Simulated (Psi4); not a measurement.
**[OF2]+ (SMILES F[O+]F): U-wB97M-V/cc-pVTZ**

Aim: the energy change on altering one bond length of [OF2]+ at U-wB97M-V/cc-pVTZ, from 2 runs. 

Program for the calculation: Psi4 1.11.

2 further runs of the same task are left out: 2 set aside as unsound or not needed. Runs told in other sessions of the task aren't counted.

### Step 1. The system as given

The species is [OF2]+ (3 atoms), meant as a doublet with charge +1. SMILES: `F[O+]F`. The shape is that of a PBE0-D4/def2-TZVP optimisation.

Bond lengths: F1–O2 1.297 Å, O2–F3 1.297 Å. Angles: F1–O2–F3 108.0°.

### Step 2. The energy at U-wB97M-V/cc-pVTZ

The input, calc.py:

```python
import psi4

psi4.set_memory('2200 MB')
psi4.set_num_threads(1)
psi4.core.set_output_file('run.log', False)

mol = psi4.geometry("""
1 2
F      0.920200    -0.309010     0.473410
O      0.000640     0.505210     0.055670
F     -0.920840    -0.196190    -0.529090
symmetry c1
""")

psi4.set_options({
    'reference': 'uks',
    'puream': True,
    'e_convergence': 1e-09,
    'd_convergence': 1e-08,
    'scf_type': 'pk',
    'dft_radial_points': 99,
    'dft_spherical_points': 590,
    'maxiter': 100,
})

result = psi4.energy("wb97m-v/cc-pVTZ", molecule=mol)
print(f'total energy {result:.8f} hartree = {result * 27.211386:.5f} eV')
```

Command:

```bash
$ python calc.py
```

run.log:

```text
[...]
  Running in c1 symmetry.
[...]
  Nuclear repulsion =   79.155290775448890
[...]
  Multiplicity = 2
[...]
  Nalpha       = 13
  Nbeta        = 12
[...]
    Number of basis functions: 90
[...]
   @UKS iter   1:  -274.07080359558779    3.84216e-01   7.34228e-03 DIIS/ADIIS
[...]
   @UKS iter  14:  -274.22876451803364   -3.29692e-12   4.57129e-09 DIIS
[...]
   @S^2 Observed:                7.531033137E-01
[...]
    Orbital Energies [Eh]
    ---------------------
    Alpha Occupied:
       1A    -25.415270     2A    -25.415266     3A    -20.056385
       4A     -1.975985     5A     -1.808037     6A     -1.474942
       7A     -1.170225     8A     -1.142212     9A     -1.125005
      10A     -0.990167    11A     -0.948078    12A     -0.944112
      13A     -0.874837
    Alpha Virtual:
      14A     -0.319688    15A     -0.269805    16A      0.274052
      17A      0.283235    18A      0.291814    19A      0.428801
      20A      0.467271    21A      0.494322    22A      0.533455
      23A      0.544179    24A      0.561472    25A      0.661309
[...]
  @UKS Final Energy:  -274.22876451803364
   => Energetics <=
    Nuclear Repulsion Energy =             79.1552907754488899
    One-Electron Energy =                -527.8482997017545131
    Two-Electron Energy =                 195.7087610536338218
    DFT Exchange-Correlation Energy =     -21.3503383171092516
    Empirical Dispersion Energy =           0.0000000000000000
    VV10 Nonlocal Energy =                  0.1058216717474095
    Total Energy =                       -274.2287645180336426
  UHF NO Occupations:
  HONO-2 :   11  A 1.9996549
  HONO-1 :   12  A 1.9994427
[...]
 Multipole Moments:
 ------------------------------------------------------------------------------------
     Multipole            Electronic (a.u.)      Nuclear  (a.u.)        Total (a.u.)
 ------------------------------------------------------------------------------------
 L = 1.  Multiply by 2.5417464519 to convert [e a0] to [Debye]
 Dipole X            :         -0.0111805            0.0231422            0.0119618
 Dipole Y            :         -0.2066263            0.4280823            0.2214560
 Dipole Z            :         -0.0000000            0.0000000           -0.0000000
 Magnitude           :                                                    0.2217788
[...]
```

Standard output:

```text
total energy -274.22876452 hartree = -7462.14476 eV
```

Wall time 81 s (1 thread of AMD EPYC 7R43 (Zen 3), shared host); peak memory 1.4 GiB.

### Step 3. The distorted shape at the same level

The input, run.py:

```python
import psi4

psi4.set_memory('2200 MB')
psi4.set_num_threads(1)
psi4.core.set_output_file('psi4.out', False)

m = psi4.geometry("""
1 2
F      2.023662    -1.286065     0.974693
O      0.000640     0.505210     0.055670
F     -0.920840    -0.196190    -0.529090
symmetry c1
no_reorient
no_com
""")

options = {'basis': 'cc-pVTZ', 'reference': 'uks', 'puream': True, 'e_convergence': 1e-09, 'd_convergence': 1e-08, 'scf_type': 'pk', 'dft_radial_points': 99, 'dft_spherical_points': 590, 'maxiter': 100}
psi4.set_options(options)

e_tot, wfn = psi4.energy('wb97m-v', molecule=m, return_wfn=True)
print(f'wb97m-v energy: {e_tot:.10f} Eh')
```

Command:

```bash
$ python run.py
```

psi4.out:

```text
[...]
  Running in c1 symmetry.
[...]
  Nuclear repulsion =   55.030910770348456
[...]
  Multiplicity = 2
[...]
  Nalpha       = 13
  Nbeta        = 12
[...]
    Number of basis functions: 90
[...]
   @UKS iter   1:  -273.19504407520139    6.05509e-01   1.14486e-02 ADIIS/DIIS
[...]
   @UKS iter  32:  -274.14007680262887   -1.05729e-11   9.69011e-09 DIIS
[...]
   @S^2 Observed:                1.745643005E+00
[...]
    Orbital Energies [Eh]
    ---------------------
    Alpha Occupied:
       1A    -25.495318     2A    -25.188727     3A    -20.032437
       4A     -1.935460     5A     -1.545885     6A     -1.505029
       7A     -1.124906     8A     -1.123095     9A     -1.051724
      10A     -0.930885    11A     -0.849431    12A     -0.773156
      13A     -0.770437
    Alpha Virtual:
      14A     -0.537238    15A     -0.311331    16A      0.258241
      17A      0.280812    18A      0.281859    19A      0.401004
      20A      0.477970    21A      0.508390    22A      0.513326
      23A      0.628548    24A      0.631885    25A      0.691034
[...]
  @UKS Final Energy:  -274.14007680262887
   => Energetics <=
    Nuclear Repulsion Energy =             55.0309107703484557
    One-Electron Energy =                -481.3895932284509627
    Two-Electron Energy =                 173.3435111261782424
    DFT Exchange-Correlation Energy =     -21.2331142226519880
    Empirical Dispersion Energy =           0.0000000000000000
    VV10 Nonlocal Energy =                  0.1082087519474351
    Total Energy =                       -274.1400768026288688
  UHF NO Occupations:
  HONO-2 :   11  A 1.9995163
  HONO-1 :   12  A 1.0940759
[...]
 Multipole Moments:
 ------------------------------------------------------------------------------------
     Multipole            Electronic (a.u.)      Nuclear  (a.u.)        Total (a.u.)
 ------------------------------------------------------------------------------------
 L = 1.  Multiply by 2.5417464519 to convert [e a0] to [Debye]
 Dipole X            :        -19.2364949           18.7659593           -0.4705356
 Dipole Y            :         17.8503065          -17.5718357            0.2784708
 Dipole Z            :         -8.6491092            8.4202171           -0.2288921
 Magnitude           :                                                    0.5927406
[...]
```

On the terminal:

```text
wb97m-v energy: -274.1400768026 Eh
```

It took 2.6 min on 1 thread of AMD EPYC 7R43 (Zen 3), shared host; peak memory 1.2 GiB.

### Step 4. Summary of results

Level: U-wB97M-V/cc-pVTZ.

| quantity | value |
| --- | --- |
| first shape: total energy | -274.22876 Eh |
| first shape: HOMO energy (highest over α and β) | -23.81 eV |
| first shape: LUMO energy (lowest over α and β) | -13.53 eV |
| first shape: ⟨S²⟩ | 0.753 |
| distorted shape: total energy | -274.14008 Eh |
| distorted shape: HOMO energy (highest over α and β) | -19.74 eV |
| distorted shape: LUMO energy (lowest over α and β) | -14.80 eV |
| distorted shape: ⟨S²⟩ | 1.746 |
| energy change with the F1–O2 bond stretched from 1.297 to 2.854 Å | 2.413 eV |

With the F1–O2 bond stretched from 1.297 to 2.854 Å the energy rises by 2.41 eV (233 kJ/mol). The first shape isn't relaxed at this level, so the change isn't measured from a minimum. ⟨S²⟩ (distorted shape) is 1.75 where a pure doublet has 0.75: the reference is spin-contaminated.
